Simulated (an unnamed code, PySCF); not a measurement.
Molecule: C$_{4}$H$_{10}$O (charge 0, singlet). 
Coordinates optimised at B3LYP-D3(BJ)/def2-TZVP (unnamed code):
SMILES: CC(OC)C
```xyz
15

C     -0.1469     1.5674     0.1858
C     -0.4585     0.0755     0.2483
C     -1.7711    -0.2620    -0.4354
O      0.5451    -0.7063    -0.3968
C      1.7693    -0.7879     0.2970
H      0.7860     1.8099     0.6955
H     -0.9432     2.1408     0.6641
H     -0.0656     1.8890    -0.8545
H     -0.5108    -0.2339     1.3034
H     -1.7280     0.0185    -1.4896
H     -1.9690    -1.3321    -0.3733
H     -2.5977     0.2754     0.0320
H      2.3021     0.1694     0.3228
H      2.3875    -1.5139    -0.2296
H      1.6207    -1.1310     1.3296
```
Charge 0, spin multiplicity 1.


Quantity: enthalpy of formation at 298 K (from the atomisation energy, B3LYP-D3(BJ)/def2-TZVP harmonic zero-point and thermal terms from PySCF, and the atoms' enthalpies of formation in the G2/97 table; no spin-orbit terms, and no core term in the frozen-core levels), in kcal/mol. Valence correlation only, unless marked. UHF or UKS for open shells. Spin-orbit coupling is left out. Non-relativistic. The coupled-cluster limit lacks core correlation, which all-electron functionals hold. CBS(X,Y): correlation extrapolated as X^-3; Hartree-Fock from the larger set. [CCSD(T)-MP2]/basis is that difference in the basis named.

Measured: -60.2 kcal/mol (CRC Handbook, as tabulated in the package chemicals); it holds spin-orbit and relativistic effects, and any other conformers, which these rows lack, and core correlation, which the frozen-core levels lack. This is an older compilation, not checked against later work.

```
level                                                     program  enthalpy of formation at 298 K (kcal/mol)  error against measurement
-------------------------------------------------  --------------  -----------------------------------------  -------------------------
SVWN5/def2-TZVPD                                          unnamed                                     -251.1                     -190.9
BLYP/def2-TZVPD                                           unnamed                                      -39.4                       20.8
B3LYP-D4/def2-TZVPD                               unnamed + dftd4                                      -58.4                        1.8
r2SCANh-D4/def2-TZVPD                             unnamed + dftd4                                      -53.1                        7.1
LC-wPBE-D4/def2-TZVPD                             unnamed + dftd4                                      -61.5                       -1.3
MP2/STO-3G                                                unnamed                                      -68.9                       -8.7
MP2/aug-cc-pVDZ                                           unnamed                                        9.6                       69.8
SCS-MP2/STO-3G                                            unnamed                                      -80.1                      -19.9
SCS-MP2/cc-pVDZ                                           unnamed                                       31.0                       91.2
SCS-MP2/cc-pVQZ                                           unnamed                                      -59.8                        0.4
CCSD/aug-cc-pVDZ                                          unnamed                                       36.9                       97.1
CCSD(T)/6-31G                                             unnamed                                      132.1                      192.3
CCSD(T)/cc-pVTZ                                           unnamed                                      -28.7                       31.5
RI-MP2/CBS(cc-pVTZ,cc-pVQZ)+[CCSD(T)-MP2]/cc-pVQZ         unnamed                                      -58.7                        1.5
CCSD(T)/CBS(cc-pVTZ,cc-pVQZ)                              unnamed                                      -57.8                        2.4
```
